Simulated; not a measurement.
Relaxation of isobutane (intended: SMILES CC(C)C; all coordinates scaled by 1.25). Method: B3LYP (VWN5)-D3(BJ)/def2-TZVP, restricted.

Input:
```yaml
crystal:
  periodic: [false, false, false]
  atoms:
    - { symbol: C, position_ang: [-0.0338, 1.7003, -0.6239] }
    - { symbol: C, position_ang: [0.0374, 0.155, 0.4929] }
    - { symbol: C, position_ang: [1.5715, -0.9009, 0.0751] }
    - { symbol: C, position_ang: [-1.5555, -0.8764, 0.3047] }
    - { symbol: H, position_ang: [1.0931, 2.4481, -0.4828] }
    - { symbol: H, position_ang: [-0.1436, 1.335, -1.9302] }
    - { symbol: H, position_ang: [-1.105, 2.4746, -0.3045] }
    - { symbol: H, position_ang: [0.1374, 0.5665, 1.7966] }
    - { symbol: H, position_ang: [2.7118, -0.1795, 0.2453] }
    - { symbol: H, position_ang: [1.5192, -1.3207, -1.2182] }
    - { symbol: H, position_ang: [1.6339, -1.996, 0.8785] }
    - { symbol: H, position_ang: [-1.526, -1.9621, 1.1229] }
    - { symbol: H, position_ang: [-2.6496, -0.1327, 0.6215] }
    - { symbol: H, position_ang: [-1.6908, -1.3112, -0.9779] }
basis:
  gaussian: { orbitals: def2-TZVP }
hamiltonian:
  xc: b3lyp5
  dispersion: d3bj
magnetization:
  spin_polarized: false
relax:
  f_tol: 0.004
  max_steps: 150
  escape_saddle: false
```

Output:

```
[...]
integrals: 0.08 GiB planned
1160 factors; their error is unknown
mean field: 0.81 GiB planned
mean field evaluation 1: about -4291.8600 eV, gradient 5.1e1 eV
mean field evaluation 2: about -4280.0932 eV, gradient 7.8e1 eV
mean field evaluation 4: about -4299.0612 eV, gradient 4.7e0 eV
mean field evaluation 8: about -4299.1167 eV, gradient 2.6e-2 eV
mean field evaluation 16: about -4299.0905 eV, gradient 7.1e-5 eV
mean field -4299.09054676 eV, -157.9886635650 hartree, gradient 3.7e-5 eV, S^2 0.000000; 0 other end points of the search recorded, 0 dependent functions left out
the calculation of the forces begins
reference -4299.09089022 eV, -157.9886761872 hartree; 17, 17 occupied and 167, 167 virtual orbitals, 1160 factors
relax step   1: F+E_penalty+E_count = -4299.50765303 eV  Δ(F+E_penalty+E_count) = +0.000e0 eV  max|allowed force component| = 4.273e0 eV/Å  Δτ_max = 0.0000 Å  (28 SCF iters, accepted)
these checks for a lower state are left out or cut short: starts, cluster_reference, orbital_swaps, neighbouring_geometries, increment
integrals: 0.08 GiB planned
1160 factors; their error is unknown
mean field: 0.83 GiB planned
mean field -4305.67977926 eV, -158.2308133932 hartree, gradient 6.2e-6 eV, S^2 0.000000; 0 other end points of the search recorded, 0 dependent functions left out
the calculation of the forces begins
reference -4305.68009812 eV, -158.2308251112 hartree; 17, 17 occupied and 167, 167 virtual orbitals, 1160 factors
relax step   2: F+E_penalty+E_count = -4306.04720731 eV  Δ(F+E_penalty+E_count) = -6.540e0 eV  max|allowed force component| = 3.152e0 eV/Å  Δτ_max = 0.1949 Å  (36 SCF iters, accepted)
these checks for a lower state are left out or cut short: starts, cluster_reference, orbital_swaps, neighbouring_geometries, increment
integrals: 0.09 GiB planned
1160 factors; their error is unknown
mean field: 0.85 GiB planned
mean field evaluation 32: about -4308.9191 eV, gradient 7.2e-3 eV
mean field -4308.91911325 eV, -158.3498567215 hartree, gradient 6.6e-6 eV, S^2 0.000000; 0 other end points of the search recorded, 0 dependent functions left out
the calculation of the forces begins
reference -4308.91940118 eV, -158.3498673029 hartree; 17, 17 occupied and 167, 167 virtual orbitals, 1160 factors
relax step   3: F+E_penalty+E_count = -4309.29783455 eV  Δ(F+E_penalty+E_count) = -3.251e0 eV  max|allowed force component| = 2.305e0 eV/Å  Δτ_max = 0.1932 Å  (35 SCF iters, accepted)
these checks for a lower state are left out or cut short: starts, cluster_reference, orbital_swaps, neighbouring_geometries, increment
integrals: 0.09 GiB planned
1160 factors; their error is unknown
mean field: 0.87 GiB planned
mean field -4310.17678984 eV, -158.3960754839 hartree, gradient 7.7e-6 eV, S^2 0.000000; 0 other end points of the search recorded, 0 dependent functions left out
the calculation of the forces begins
reference -4310.17707513 eV, -158.3960859682 hartree; 17, 17 occupied and 167, 167 virtual orbitals, 1160 factors
relax step   4: F+E_penalty+E_count = -4310.59088799 eV  Δ(F+E_penalty+E_count) = -1.293e0 eV  max|allowed force component| = 2.467e-1 eV/Å  Δτ_max = 0.1950 Å  (28 SCF iters, accepted)
these checks for a lower state are left out or cut short: starts, cluster_reference, orbital_swaps, neighbouring_geometries, increment
integrals: 0.09 GiB planned
1160 factors; their error is unknown
mean field: 0.87 GiB planned
mean field -4310.19595116 eV, -158.3967796493 hartree, gradient 9.2e-6 eV, S^2 0.000000; 0 other end points of the search recorded, 0 dependent functions left out
the calculation of the forces begins
reference -4310.19623615 eV, -158.3967901224 hartree; 17, 17 occupied and 167, 167 virtual orbitals, 1160 factors
relax step   5: F+E_penalty+E_count = -4310.61724556 eV  Δ(F+E_penalty+E_count) = -2.636e-2 eV  max|allowed force component| = 7.582e-1 eV/Å  Δτ_max = 0.0789 Å  (28 SCF iters, accepted)
these checks for a lower state are left out or cut short: starts, cluster_reference, orbital_swaps, neighbouring_geometries, increment
integrals: 0.09 GiB planned
1160 factors; their error is unknown
mean field: 0.87 GiB planned
mean field -4310.21867852 eV, -158.3976148645 hartree, gradient 9.1e-6 eV, S^2 0.000000; 0 other end points of the search recorded, 0 dependent functions left out
the calculation of the forces begins
reference -4310.21896306 eV, -158.3976253211 hartree; 17, 17 occupied and 167, 167 virtual orbitals, 1160 factors
relax step   6: F+E_penalty+E_count = -4310.64032410 eV  Δ(F+E_penalty+E_count) = -2.308e-2 eV  max|allowed force component| = 1.135e-1 eV/Å  Δτ_max = 0.0209 Å  (29 SCF iters, accepted)
these checks for a lower state are left out or cut short: starts, cluster_reference, orbital_swaps, neighbouring_geometries, increment
integrals: 0.09 GiB planned
1160 factors; their error is unknown
mean field: 0.87 GiB planned
mean field -4310.21960907 eV, -158.3976490614 hartree, gradient 9.1e-6 eV, S^2 0.000000; 0 other end points of the search recorded, 0 dependent functions left out
the calculation of the forces begins
reference -4310.21989346 eV, -158.3976595126 hartree; 17, 17 occupied and 167, 167 virtual orbitals, 1160 factors
relax step   7: F+E_penalty+E_count = -4310.64161914 eV  Δ(F+E_penalty+E_count) = -1.295e-3 eV  max|allowed force component| = 4.368e-2 eV/Å  Δτ_max = 0.0191 Å  (29 SCF iters, accepted)
these checks for a lower state are left out or cut short: starts, cluster_reference, orbital_swaps, neighbouring_geometries, increment
integrals: 0.09 GiB planned
1160 factors; their error is unknown
mean field: 0.87 GiB planned
mean field evaluation 64: about -4310.2555 eV, gradient 4.6e-4 eV
mean field -4310.21961411 eV, -158.3976492468 hartree, gradient 9.1e-6 eV, S^2 0.000000; 0 other end points of the search recorded, 0 dependent functions left out
the calculation of the forces begins
reference -4310.21989850 eV, -158.3976596978 hartree; 17, 17 occupied and 167, 167 virtual orbitals, 1160 factors
relax step   8: F+E_penalty+E_count = -4310.64175248 eV  Δ(F+E_penalty+E_count) = -1.333e-4 eV  max|allowed force component| = 3.151e-3 eV/Å  Δτ_max = 0.0017 Å  (29 SCF iters, accepted)
integrals: 0.09 GiB planned
1160 factors; their error is unknown
mean field: 0.87 GiB planned
mean field -4310.21961411 eV, -158.3976492468 hartree, gradient 9.1e-6 eV, S^2 0.000000; 1 other end points of the search recorded, 0 dependent functions left out
the calculation of the forces begins
reference -4310.21989850 eV, -158.3976596978 hartree; 17, 17 occupied and 167, 167 virtual orbitals, 1160 factors
Total energy: -4310.64203686 eV, -158.4131729966 hartree
Atom 0 at    -0.025778     1.369076    -0.497634 Å, force     0.000269    -0.001462     0.002069 eV/Å
Atom 1 at     0.029263     0.121254     0.384705 Å, force    -0.000260    -0.000944    -0.003151 eV/Å
Atom 2 at     1.262903    -0.723622     0.063874 Å, force    -0.001684     0.001330     0.001322 eV/Å
Atom 3 at    -1.251189    -0.703731     0.248827 Å, force     0.001737     0.001541     0.001012 eV/Å
Atom 4 at     0.873996     1.977694    -0.381874 Å, force    -0.000250     0.000477    -0.000326 eV/Å
Atom 5 at    -0.106596     1.091554    -1.552920 Å, force     0.000114     0.000244    -0.000670 eV/Å
Atom 6 at    -0.888156     1.992613    -0.250837 Å, force    -0.000007     0.000326    -0.000582 eV/Å
Atom 7 at     0.108594     0.449957     1.427696 Å, force     0.000172     0.000640     0.002157 eV/Å
Atom 8 at     2.182694    -0.147943     0.190287 Å, force     0.000451    -0.000422    -0.000408 eV/Å
Atom 9 at     1.230120    -1.075837    -0.971528 Å, force     0.000200    -0.000471    -0.000428 eV/Å
Atom 10 at     1.323085    -1.601096     0.711812 Å, force     0.000645    -0.000189    -0.000180 eV/Å
Atom 11 at    -1.230479    -1.579939     0.900926 Å, force    -0.000495    -0.000307    -0.000313 eV/Å
Atom 12 at    -2.133565    -0.113273     0.506086 Å, force    -0.000476    -0.000505    -0.000039 eV/Å
Atom 13 at    -1.374894    -1.056708    -0.779420 Å, force    -0.000417    -0.000256    -0.000463 eV/Å
Dipole moment:     0.002088     0.008665     0.027468 e Å
```

Vibrations at the relaxed geometry, end of the output:

```
Atom 7 at     0.108594     0.449957     1.427696 Å, force     0.000172     0.000640     0.002155 eV/Å
Atom 8 at     2.182694    -0.147943     0.190287 Å, force     0.000450    -0.000423    -0.000408 eV/Å
Atom 9 at     1.230120    -1.075837    -0.971528 Å, force     0.000202    -0.000472    -0.000428 eV/Å
Atom 10 at     1.323085    -1.601096     0.711812 Å, force     0.000644    -0.000191    -0.000180 eV/Å
Atom 11 at    -1.230479    -1.579938     0.900926 Å, force    -0.000493    -0.000305    -0.000313 eV/Å
Atom 12 at    -2.133565    -0.113273     0.506086 Å, force    -0.000477    -0.000504    -0.000039 eV/Å
Atom 13 at    -1.374894    -1.056708    -0.779420 Å, force    -0.000417    -0.000256    -0.000463 eV/Å
Dipole moment:     0.002088     0.008664     0.027468 e Å
Vibrations: 212.55 258.71 258.74 367.45 367.46 434.39 800.25 927.78 927.80 959.90 975.02 975.09 1194.28 1194.29 1213.13 1362.31 1362.41 1401.16 1401.36 1429.51 1481.49 1488.28 1488.36 1505.89 1505.96 1513.63 2995.75 3015.31 3015.32 3022.76 3072.42 3072.44 3082.39 3082.63 3086.49 3086.50 cm⁻¹, zero-point energy 3.566976 eV
```

Outcome: the intended bonds are there; minimum. Bonds are judged by distance (1.2 times the sum of covalent radii, 1.32 for bridging hydrogen, 1.5 where pieces are held stiffly; atoms across a flat four-ring of two O, N, S or halogen bridges, and doubly bridged s-block atoms, are not joined).
